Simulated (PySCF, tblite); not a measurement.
# B₂AsH₅: metal-cation adducts, NMR shifts, part 3 of 4

tblite 0.8.0 and PySCF 2.14.0. Atoms count from 0. The steps go on from the part before.

## 18. Optimising the geometry at PBE0-D3(BJ)/def2-SVP

This step treats AsB2H5Mg (+2), `BB[AsH2].[Mg+2]`.

What the job is given:

```
{"job": {"xc": "PBE0", "basis": "def2-SVP", "d3": "d3bj", "grid": 1, "kind": "geom"}, "charge": 2, "multiplicity": 1}
B     -1.439545     0.353468     0.033741
B     -0.261025    -0.625144     0.417971
As     1.718878    -0.113122     0.554986
H     -1.855481     0.589494    -1.038047
H     -2.108676     0.849492     0.866056
H     -0.500764    -1.771653     0.579815
H      2.273450    -0.254705    -0.850878
H      2.016029     1.366316     0.727296
Mg     3.497243    -1.201541     1.845348
```

The program printed:

```text
step   0  E = -2487.07405948  max force = 0.018496
step   1  E = -2487.08291967  max force = 0.005216
step   2  E = -2487.08339965  max force = 0.002686
step   3  E = -2487.08361529  max force = 0.002061
step   4  E = -2487.08367059  max force = 0.001205
step   5  E = -2487.08371837  max force = 0.000563
step   6  E = -2487.08374896  max force = 0.000914
step   7  E = -2487.08381636  max force = 0.001882
step   8  E = -2487.08388579  max force = 0.001999
step   9  E = -2487.08397731  max force = 0.001290
step  10  E = -2487.08402044  max force = 0.000574
step  11  E = -2487.08402773  max force = 0.000424
optimisation converged
```

Wall time 71 s (1 thread of AMD EPYC, shared host).

Relaxation path:

```
step  energy from step 0 (eV)  largest force component (eV/Å)
   0                   0.0000                          0.9511
   1                  -0.2411                          0.2682
   2                  -0.2542                          0.1381
   3                  -0.2600                          0.1060
   4                  -0.2615                          0.0620
   5                  -0.2628                          0.0290
   6                  -0.2637                          0.0470
   7                  -0.2655                          0.0968
   8                  -0.2674                          0.1028
   9                  -0.2699                          0.0663
  10                  -0.2711                          0.0295
  11                  -0.2712                          0.0218
```

Distances of close pairs at the start and the end, largest changes first:

```
   bond  before (Å)  after (Å)  change (Å)
As2–Mg8       2.452      2.616      +0.164
  B0–B1       1.579      1.653      +0.073
  B0–H3       1.174      1.207      +0.034
  B0–H4       1.178      1.211      +0.034
 B1–As2       2.050      2.080      +0.030
  B1–H5       1.182      1.203      +0.020
 As2–H7       1.519      1.507      -0.012
 As2–H6       1.518      1.510      -0.008
```

The end geometry stands in the next job.

```
                         at the end point                value
  point group (found at 0.08 Å tolerance)                   C1
rotational constants (GHz, main isotopes)  9.962, 1.640, 1.513
```

## 19. Single point (AsB₂H₅Mg (+2)): B3LYP-D3(BJ)/def2-TZVP

Geometry: PBE0-D3(BJ)/def2-SVP.

What the job is given:

```
{"job": {"kind": "sp", "xc": "B3LYP", "basis": "def2-TZVP", "d3": "d3bj", "grid": 2}, "charge": 2, "multiplicity": 1}
B     -1.454968     0.425953     0.169591
B     -0.297308    -0.746983     0.295351
As     1.682338    -0.117016     0.393246
H     -1.805560     0.861558    -0.900481
H     -1.953599     0.869374     1.180187
H     -0.385688    -1.946047     0.316502
H      2.336423    -0.496169    -0.913996
H      1.857466     1.379568     0.420109
Mg     3.361231    -1.037868     2.175600
```

The program printed:

```text
coarse grid: 36288 points
cycle   1  E = -2487.9654187084  dE =  1.396e-02  |g| = 5.374e-01  |ddm| = 2.521e+00
cycle   2  E = -2487.7183598052  dE =  2.471e-01  |g| = 8.724e-01  |ddm| = 2.170e+00
cycle   3  E = -2488.0007190085  dE = -2.824e-01  |g| = 2.336e-01  |ddm| = 1.951e+00
cycle   4  E = -2488.0234007273  dE = -2.268e-02  |g| = 4.605e-02  |ddm| = 3.794e-01
cycle   5  E = -2488.0239192452  dE = -5.185e-04  |g| = 2.293e-02  |ddm| = 7.204e-02
cycle   6  E = -2488.0241036930  dE = -1.844e-04  |g| = 6.304e-03  |ddm| = 2.751e-02
cycle   7  E = -2488.0241194742  dE = -1.578e-05  |g| = 9.933e-04  |ddm| = 1.050e-02
cycle   8  E = -2488.0241198800  dE = -4.058e-07  |g| = 3.677e-04  |ddm| = 1.978e-03
final grid: 73880 points
cycle   9  E = -2488.0240859461  dE = -2.827e-08  |g| = 4.284e-04  |ddm| = 1.686e-03
cycle  10  E = -2488.0240859279  dE =  1.817e-08  |g| = 5.775e-04  |ddm| = 1.094e-03
cycle  11  E = -2488.0240859932  dE = -6.523e-08  |g| = 4.648e-05  |ddm| = 5.649e-04
cycle  12  E = -2488.0240859938  dE = -6.303e-10  |g| = 4.488e-06  |ddm| = 4.421e-05
converged SCF energy = -2488.0240859938
```

Wall time 12 s (1 thread of AMD EPYC, shared host); peak memory 0.61 GiB.

## 20. Single point (Mg (+2)): B3LYP-D3(BJ)/def2-TZVP

Geometry: atom.

What the job is given:

```
{"job": {"kind": "sp", "xc": "B3LYP", "basis": "def2-TZVP", "d3": "d3bj", "grid": 2}, "charge": 2, "multiplicity": 1}
Mg     0.000000     0.000000     0.000000
```

The program printed:

```text
coarse grid: 1624 points
cycle   1  E = -199.2344682819  dE =  8.493e-01  |g| = 1.843e-01  |ddm| = 1.631e+00
cycle   2  E = -199.2371235414  dE = -2.655e-03  |g| = 1.114e-01  |ddm| = 1.024e-01
cycle   3  E = -199.2381932721  dE = -1.070e-03  |g| = 2.377e-03  |ddm| = 4.072e-02
cycle   4  E = -199.2381937252  dE = -4.531e-07  |g| = 4.447e-06  |ddm| = 9.730e-04
final grid: 11536 points
cycle   5  E = -199.2394298149  dE = -2.228e-07  |g| = 5.930e-04  |ddm| = 9.261e-04
cycle   6  E = -199.2394298350  dE = -2.014e-08  |g| = 3.356e-04  |ddm| = 3.386e-04
cycle   7  E = -199.2394298448  dE = -9.757e-09  |g| = 1.486e-06  |ddm| = 1.248e-04
converged SCF energy = -199.2394298448
```


## 21. Metal-cation adducts: B3LYP-D3(BJ)/def2-TZVP

This step combines the energies above: geometries from PBE0-D3(BJ)/def2-SVP, zero-point and thermal terms from GFN2-xTB.

What the job is given:

```
{"job": {"kind": "mc", "partners": ["Cu+", "Li+", "Mg2+"], "geom": {"xc": "PBE0", "basis": "def2-SVP", "d3": "d3bj", "grid": 1}, "level": {"xc": "B3LYP", "basis": "def2-TZVP", "d3": "d3bj"}}, "charge": 0, "multiplicity": 1}
B     -1.420255     0.395600     0.256408
B     -0.193133    -0.680041     0.092895
As     1.696869    -0.129477     0.506073
H     -1.865748     0.972597    -0.713133
H     -1.897313     0.697273     1.329251
H     -0.316198    -1.853391    -0.176464
H      2.343295    -0.699248    -0.744449
H      1.672260     1.313970     0.031306
```

Output (the driver's rows laid out field by field):

```text
metal-cation adducts, B3LYP-D3(BJ)/def2-TZVP // PBE0-D3(BJ)/def2-SVP

row 1
  formula                 AsB2CuH5
  charge                  1
  multiplicity            1
  smiles                  BB[AsH2].[Cu+]
  kept                    yes
  pieces                  1
  point_group             C1
  partner                 Cu+
  start_atom              2
  bound_to                2 As 2.302
  nearest                 2 As 2.302
  parent_bonds_kept       yes
  electronic              247.48
  enthalpy                244.02
  free_energy             212.26
  partner_charge          0.605

row 2
  formula                 AsB2H5Li
  charge                  1
  multiplicity            1
  smiles                  BB[AsH2].[Li+]
  kept                    yes
  pieces                  1
  point_group             C1
  partner                 Li+
  start_atom              2
  bound_to                2 As 2.55
  nearest                 2 As 2.55
  parent_bonds_kept       yes
  electronic              114.67
  enthalpy                112.81
  free_energy             85.07
  partner_charge          0.856

row 3
  formula                 AsB2H5Mg
  charge                  2
  multiplicity            1
  smiles                  BB[AsH2].[Mg+2]
  kept                    yes
  pieces                  1
  point_group             C1
  partner                 Mg2+
  start_atom              2
  bound_to                2 As 2.616
  nearest                 2 As 2.616
  parent_bonds_kept       yes
  electronic              470.95
  enthalpy                474.93
  free_energy             445.45
  partner_charge          1.443
```

Wall time 5.5 min (1 thread of AMD EPYC, shared host).

Energy given off on binding (kJ/mol, gas phase, 298 K for the thermal columns):

```
partner  nearest atom  electronic  enthalpy  free energy
    Cu+   As2, 2.30 Å       247.5     244.0        212.3
    Li+   As2, 2.55 Å       114.7     112.8         85.1
   Mg2+   As2, 2.62 Å       470.9     474.9        445.4
```

## 22. NMR shifts: GIAO PBE0/pcSseg-1

What the job is given:

```
{"job": {"kind": "nmr", "xc": "PBE0", "basis": "pcSseg-1", "pop": false}, "charge": 0, "multiplicity": 1}
B     -1.420255     0.395600     0.256408
B     -0.193133    -0.680041     0.092895
As     1.696869    -0.129477     0.506073
H     -1.865748     0.972597    -0.713133
H     -1.897313     0.697273     1.329251
H     -0.316198    -1.853391    -0.176464
H      2.343295    -0.699248    -0.744449
H      1.672260     1.313970     0.031306
```

Level: GIAO PBE0/pcSseg-1 NMR shielding, non-relativistic, gas phase.

The program printed:

```text
coarse grid: 30056 points
cycle   1  E = -2287.9014716038  dE = -9.089e-01  |g| = 6.828e-01  |ddm| = 2.465e+00
cycle   2  E = -2287.9044447848  dE = -2.973e-03  |g| = 4.932e-01  |ddm| = 4.845e-01
cycle   3  E = -2287.9228564142  dE = -1.841e-02  |g| = 1.013e-01  |ddm| = 3.749e-01
cycle   4  E = -2287.9245458535  dE = -1.689e-03  |g| = 2.192e-02  |ddm| = 1.325e-01
cycle   5  E = -2287.9247323462  dE = -1.865e-04  |g| = 2.492e-03  |ddm| = 3.379e-02
cycle   6  E = -2287.9247341529  dE = -1.807e-06  |g| = 9.141e-04  |ddm| = 4.272e-03
final grid: 62352 points
cycle   7  E = -2287.9246995348  dE = -1.382e-08  |g| = 1.025e-03  |ddm| = 2.505e-03
cycle   8  E = -2287.9246994740  dE =  6.082e-08  |g| = 1.168e-03  |ddm| = 2.510e-03
cycle   9  E = -2287.9246998292  dE = -3.552e-07  |g| = 5.213e-05  |ddm| = 1.235e-03
cycle  10  E = -2287.9246998301  dE = -9.086e-10  |g| = 2.385e-05  |ddm| = 1.063e-04
converged SCF energy = -2287.9246998301

GIAO shielding tensors (ppm)
atom      isotropic    diamagn.    paramagn.     s11        s22        s33       span
  0 B        0.636     195.011    -194.374   -120.098     -8.306    130.313    250.411
  1 B      -15.840     194.581    -210.421   -146.336    -30.260    129.076    275.412
  2 As    1765.153    2877.646   -1112.493   1578.404   1788.344   1928.712    350.308
  3 H       21.743      28.465      -6.722     10.901     24.893     29.434     18.533
  4 H       21.839      28.278      -6.439     11.090     25.120     29.306     18.216
  5 H       19.897      28.282      -8.385      7.255     25.336     27.100     19.846
  6 H       27.960      28.599      -0.640     21.265     22.659     39.955     18.691
  7 H       27.803      29.212      -1.408     21.444     23.412     38.554     17.111
```

Wall time 8.2 s (1 thread of AMD EPYC, shared host).

The references, computed at this level on geometries of the same kind, shield at (ppm): ¹H TMS 31.27, ¹¹B BF3·OEt2 100.7, ⁷⁵As AsH3 1910. Their shielding less the atom's gives the shift. The references are single molecules in the gas phase. Shifts against hydride references such as AlH4− lie on their own scale. Atoms listed in one row are averaged.

```
 atoms                          environment  σ (ppm)  δ (ppm)
    H5  hydrogen on a boron bonded to As, B    19.90    11.37
H3, H4      hydrogen on a boron bonded to B    21.79     9.48
H6, H7   hydrogen on an arsenic bonded to B    27.88     3.39
    B1             boron bonded to As, B, H    -15.8    116.6
    B0               boron bonded to B, 2 H      0.6    100.1
   As2             arsenic bonded to B, 2 H     1765      145
```

## 23. NMR shifts (AsB2CuH5+): GIAO PBE0/pcSseg-1

What the job is given:

```
{"job": {"kind": "nmr", "xc": "PBE0", "basis": "pcSseg-1", "pop": false}, "charge": 1, "multiplicity": 1}
B     -1.353649     0.470180     0.061958
B     -0.151658    -0.650339     0.003751
As     1.743369    -0.194862     0.544341
H     -1.635251     1.107510    -0.925848
H     -1.970401     0.701811     1.075356
H     -0.278570    -1.815405    -0.278381
H      2.677353    -0.878812    -0.414913
H      2.024833     1.257013     0.277663
Cu     2.227074    -0.781116     2.717736
```

Method: GIAO PBE0/pcSseg-1 NMR shielding, non-relativistic, gas phase.

The program printed:

```text
coarse grid: 37496 points
cycle   1  E = -3915.9069710712  dE =  1.093e+01  |g| = 8.295e+00  |ddm| = 3.920e+00
cycle   2  E = -3851.8474920441  dE =  6.406e+01  |g| = 1.991e+01  |ddm| = 1.237e+01
cycle   3  E = -3909.6613575297  dE = -5.781e+01  |g| = 9.441e+00  |ddm| = 7.562e+00
cycle   4  E = -3923.6245956136  dE = -1.396e+01  |g| = 4.613e+00  |ddm| = 5.496e+00
cycle   5  E = -3913.9814653398  dE =  9.643e+00  |g| = 4.469e+00  |ddm| = 6.958e+00
cycle   6  E = -3927.6358812466  dE = -1.365e+01  |g| = 8.078e-01  |ddm| = 7.132e+00
cycle   7  E = -3927.6670308242  dE = -3.115e-02  |g| = 5.895e-01  |ddm| = 1.248e+00
cycle   8  E = -3927.7975120536  dE = -1.305e-01  |g| = 8.785e-02  |ddm| = 7.051e-01
cycle   9  E = -3927.7987492409  dE = -1.237e-03  |g| = 3.491e-02  |ddm| = 1.055e-01
cycle  10  E = -3927.7990076258  dE = -2.584e-04  |g| = 1.456e-02  |ddm| = 3.448e-02
cycle  11  E = -3927.7990239689  dE = -1.634e-05  |g| = 5.453e-03  |ddm| = 8.150e-03
cycle  12  E = -3927.7990290104  dE = -5.042e-06  |g| = 8.357e-04  |ddm| = 5.168e-03
final grid: 75392 points
cycle  13  E = -3927.7990225389  dE = -1.788e-07  |g| = 9.218e-04  |ddm| = 1.896e-03
cycle  14  E = -3927.7990223736  dE =  1.654e-07  |g| = 1.907e-03  |ddm| = 1.575e-03
cycle  15  E = -3927.7990226885  dE = -3.149e-07  |g| = 3.297e-04  |ddm| = 7.398e-04
cycle  16  E = -3927.7990227076  dE = -1.902e-08  |g| = 5.834e-05  |ddm| = 2.735e-04
cycle  17  E = -3927.7990227080  dE = -4.511e-10  |g| = 1.817e-05  |ddm| = 4.330e-05
converged SCF energy = -3927.7990227080

GIAO shielding tensors (ppm)
atom      isotropic    diamagn.    paramagn.     s11        s22        s33       span
  0 B       -4.437     194.622    -199.059   -106.882    -24.995    118.566    225.448
  1 B       -8.289     196.394    -204.683   -139.736    -19.079    133.949    273.685
  2 As    1735.949    2879.284   -1143.335   1680.777   1723.791   1803.277    122.500
  3 H       21.395      27.106      -5.711     11.543     24.295     28.347     16.804
  4 H       21.513      27.252      -5.739     11.119     24.785     28.635     17.516
  5 H       20.472      27.528      -7.056      9.919     25.006     26.492     16.573
  6 H       26.247      27.025      -0.778     19.157     19.847     39.737     20.580
  7 H       26.218      27.871      -1.654     19.684     19.747     39.222     19.538
  8 Cu    1893.777    2402.809    -509.032   1660.506   1666.386   2354.438    693.932
```

Run time: 22 s. Hardware: 1 thread of AMD EPYC, shared host; peak memory 0.77 GiB.

The references, computed at this level on geometries of the same kind, shield at (ppm): ¹H TMS 31.27, ¹¹B BF3·OEt2 100.7, ⁷⁵As AsH3 1910. Their shielding less the atom's gives the shift. The references are single molecules in the gas phase. Shifts against hydride references such as AlH4− lie on their own scale. Atoms listed in one row are averaged.

```
 atoms                             environment  σ (ppm)  δ (ppm)
    H5     hydrogen on a boron bonded to As, B    20.47    10.79
H3, H4         hydrogen on a boron bonded to B    21.45     9.81
H6, H7  hydrogen on an arsenic bonded to B, Cu    26.23     5.03
    B1                boron bonded to As, B, H     -8.3    109.0
    B0                  boron bonded to B, 2 H     -4.4    105.2
   As2            arsenic bonded to B, Cu, 2 H     1736      174
   Cu8                         Cu bonded to As     1894        –
```

## 24. NMR shifts (AsB2H5Li+): GIAO PBE0/pcSseg-1

What the job is given:

```
{"job": {"kind": "nmr", "xc": "PBE0", "basis": "pcSseg-1", "pop": false}, "charge": 1, "multiplicity": 1}
B     -1.407819     0.426401     0.247523
B     -0.195925    -0.666854     0.056266
As     1.733651    -0.171580     0.414968
H     -1.798443     1.063654    -0.703101
H     -1.924573     0.649849     1.317817
H     -0.331835    -1.827776    -0.241932
H      2.468864    -0.741691    -0.771339
H      1.848729     1.297537     0.098205
Li     2.865265    -0.802349     2.611341
```

Level: GIAO PBE0/pcSseg-1 NMR shielding, non-relativistic, gas phase.

The program printed:

```text
coarse grid: 35136 points
cycle   1  E = -2295.1987805988  dE = -6.520e-01  |g| = 7.023e-01  |ddm| = 2.542e+00
cycle   2  E = -2295.2030605189  dE = -4.280e-03  |g| = 5.361e-01  |ddm| = 6.062e-01
cycle   3  E = -2295.2243241403  dE = -2.126e-02  |g| = 9.517e-02  |ddm| = 3.848e-01
cycle   4  E = -2295.2254099183  dE = -1.086e-03  |g| = 1.101e-02  |ddm| = 8.697e-02
cycle   5  E = -2295.2254462853  dE = -3.637e-05  |g| = 2.443e-03  |ddm| = 1.638e-02
cycle   6  E = -2295.2254483650  dE = -2.080e-06  |g| = 8.202e-04  |ddm| = 3.509e-03
final grid: 73200 points
cycle   7  E = -2295.2254766768  dE =  2.907e-09  |g| = 9.228e-04  |ddm| = 2.071e-03
cycle   8  E = -2295.2254766212  dE =  5.558e-08  |g| = 1.044e-03  |ddm| = 2.081e-03
cycle   9  E = -2295.2254769501  dE = -3.289e-07  |g| = 3.043e-05  |ddm| = 1.051e-03
cycle  10  E = -2295.2254769504  dE = -3.020e-10  |g| = 1.192e-05  |ddm| = 5.328e-05
converged SCF energy = -2295.2254769504

GIAO shielding tensors (ppm)
atom      isotropic    diamagn.    paramagn.     s11        s22        s33       span
  0 B       -3.526     194.603    -198.130   -109.306    -21.613    120.340    229.646
  1 B      -11.586     195.870    -207.456   -142.145    -27.606    134.993    277.138
  2 As    1794.683    2880.762   -1086.079   1707.616   1775.138   1901.295    193.678
  3 H       21.424      27.315      -5.891     11.327     24.403     28.543     17.216
  4 H       21.563      27.368      -5.805     11.303     24.667     28.719     17.416
  5 H       20.185      27.685      -7.500      9.079     25.127     26.350     17.271
  6 H       26.939      28.236      -1.297     19.990     21.247     39.580     19.590
  7 H       26.860      29.026      -2.166     20.213     21.586     38.782     18.569
  8 Li      91.534      95.965      -4.431     86.009     86.198    102.394     16.385
```

Wall time 12 s (1 thread of AMD EPYC, shared host).

The references, computed at this level on geometries of the same kind, shield at (ppm): ¹H TMS 31.27, ¹¹B BF3·OEt2 100.7, ⁷⁵As AsH3 1910. Their shielding less the atom's gives the shift. The references are single molecules in the gas phase. Shifts against hydride references such as AlH4− lie on their own scale. Atoms listed in one row are averaged.

```
 atoms                             environment  σ (ppm)  δ (ppm)
    H5     hydrogen on a boron bonded to As, B    20.18    11.08
H3, H4         hydrogen on a boron bonded to B    21.49     9.77
H6, H7  hydrogen on an arsenic bonded to B, Li    26.90     4.37
    B1                boron bonded to As, B, H    -11.6    112.3
    B0                  boron bonded to B, 2 H     -3.5    104.3
   As2            arsenic bonded to B, Li, 2 H     1795      116
   Li8                    lithium bonded to As     91.5        –
```

## 25. Spectra of the species

What the job is given:

```
{"job": {"kind": "mc", "partners": ["Cu+", "Li+", "Mg2+"], "geom": {"xc": "PBE0", "basis": "def2-SVP", "d3": "d3bj", "grid": 1}, "level": {"xc": "B3LYP", "basis": "def2-TZVP", "d3": "d3bj"}, "spectra": true}, "charge": 0, "multiplicity": 1}
B     -1.420255     0.395600     0.256408
B     -0.193133    -0.680041     0.092895
As     1.696869    -0.129477     0.506073
H     -1.865748     0.972597    -0.713133
H     -1.897313     0.697273     1.329251
H     -0.316198    -1.853391    -0.176464
H      2.343295    -0.699248    -0.744449
H      1.672260     1.313970     0.031306
```

The program printed:

```text
nmr BB[AsH2] +0: GIAO PBE0/pcSseg-1 NMR shielding, non-relativistic, gas phase
nmr BB[AsH2].[Cu+] +1: GIAO PBE0/pcSseg-1 NMR shielding, non-relativistic, gas phase
nmr BB[AsH2].[Li+] +1: GIAO PBE0/pcSseg-1 NMR shielding, non-relativistic, gas phase
```

Wall time 43 s (1 thread of AMD EPYC, shared host).

This step only lists the spectra that were run on the species above.

## 26. Single point (B2AsH5): HF/def2-TZVPD

Geometry: PBE0-D3(BJ)/def2-SVP.

What the job is given:

```
{"job": {"kind": "sp", "xc": "HF", "basis": "def2-TZVPD", "grid": 2}, "charge": 0, "multiplicity": 1}
B     -1.420255     0.395600     0.256408
B     -0.193133    -0.680041     0.092895
As     1.696869    -0.129477     0.506073
H     -1.865748     0.972597    -0.713133
H     -1.897313     0.697273     1.329251
H     -0.316198    -1.853391    -0.176464
H      2.343295    -0.699248    -0.744449
H      1.672260     1.313970     0.031306
```

The program printed:

```text
final grid: 62352 points
cycle   1  E = -2286.3941060630  dE = -7.265e-01  |g| = 3.163e-01  |ddm| = 2.316e+00
cycle   2  E = -2286.4376245127  dE = -4.352e-02  |g| = 1.253e-01  |ddm| = 5.421e-01
cycle   3  E = -2286.4423882363  dE = -4.764e-03  |g| = 4.840e-02  |ddm| = 2.078e-01
cycle   4  E = -2286.4433489307  dE = -9.607e-04  |g| = 8.748e-03  |ddm| = 8.483e-02
cycle   5  E = -2286.4434065777  dE = -5.765e-05  |g| = 3.352e-03  |ddm| = 1.987e-02
cycle   6  E = -2286.4434187026  dE = -1.212e-05  |g| = 1.187e-03  |ddm| = 9.606e-03
cycle   7  E = -2286.4434203973  dE = -1.695e-06  |g| = 3.439e-04  |ddm| = 3.812e-03
cycle   8  E = -2286.4434205756  dE = -1.783e-07  |g| = 1.322e-04  |ddm| = 1.070e-03
cycle   9  E = -2286.4434206044  dE = -2.873e-08  |g| = 4.816e-05  |ddm| = 4.355e-04
cycle  10  E = -2286.4434206086  dE = -4.207e-09  |g| = 1.440e-05  |ddm| = 1.875e-04
converged SCF energy = -2286.4434206086
```

Run time: 3.6 s. Hardware: 1 thread of AMD EPYC, shared host.

[end of part 3 of 4]
